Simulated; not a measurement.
# What a trial cell of ZnRh3 relaxes into

Level of theory: DFT PBE, scalar-relativistic, plane waves, PAW. Cutoff 420 eV, Γ-centred k mesh, Gaussian smearing, no spin polarisation in the final step.

This is the end of a relaxation of cell and atoms.

```
Zn Rh
1.0
     3.43480    1.98308    2.84819
    -3.43480    1.98308    2.84819
     0.00000   -3.96616    2.84819
Zn Rh
2 6
Direct
  0.50000 0.50000 0.50000
  0.00000 0.00000 0.00000
  0.98062 0.51938 0.75000
  0.75000 0.98062 0.51938
  0.51938 0.75000 0.98062
  0.01938 0.48062 0.25000
  0.25000 0.01938 0.48062
  0.48062 0.25000 0.01938
```

Formation energies are uncorrected and refer to the elements' standard structures at the same level.

Q: What space group does it have?

A: R-3c (No. 167). Conventional cell: a = 6.870 Å, c = 8.545 Å. Zn has 12 Rh at 2.66–2.80 Å; around Rh lie 2 Rh at 2.46 Å, 4 Zn at 2.66–2.80 Å, 2 Rh at 2.74 Å and 6 Rh at 3.06–3.10 Å.

Q: How far does it lie from the elements in energy?

A: 0.09 eV/atom.

Q: Is it a metal?

A: Yes, bands cross the Fermi level on the 12×12×12 mesh.

The final run used a 12×12×12 mesh on its 8-atom cell and 0.10 eV smearing. For metals, differences of a few meV/atom aren't resolved. The cell came from a trial start, so ZnRh3 may not exist in this structure.

Cost: 3 runs of about 16 core-minutes in all, on Arm Neoverse V1 (shared hosts).